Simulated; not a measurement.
Spin states of BH, started from a rough parent molecule geometry. Each multiplicity (1, 3, 5) was relaxed separately from this start (or a copy with other small noise):

```xyz
2

B      0.2938     0.1309    -0.4622
H     -0.2938    -0.1309     0.4622
```

Charge 0. Energies are electronic, without zero-point terms. Only these multiplicities were tried. The multiplicity alone is fixed; the spatial state is the one that the search reached.

Results with Hartree-Fock/cc-pVTZ (unrestricted):

```
state                          ΔE (kcal/mol)  <S²>  point group                                        bonding                                                        Hessian
-----------------------------  -------------  ----  -----------  ---------------------------------------------  -------------------------------------------------------------
broken-symmetry M_S = 0 state            0.0  0.48          C∞v                                     same bonds                                                        minimum
triplet                                 12.5  2.00          C∞v                                     same bonds                                                        minimum
quintet                                116.4  6.00          C∞v  separated B + H (closest contact B···H 3.8 Å)  shallow minimum of a very loose contact (lowest mode 32 cm⁻¹)
```

- broken-symmetry M_S = 0 state: Bonds (Å): B1–H2 1.212.
- triplet: Distances (Å): B1–H2 1.179.
- quintet: Shortest distance (Å): B1···H2 3.83.

broken-symmetry M_S = 0 state: With <S²> = 0.48, this M_S = 0 solution mixes singlet and triplet and is not a pure singlet.
quintet: Which piece holds the spin is not read from the run.
quintet: Distances between the pieces and their soft modes are only loosely converged.
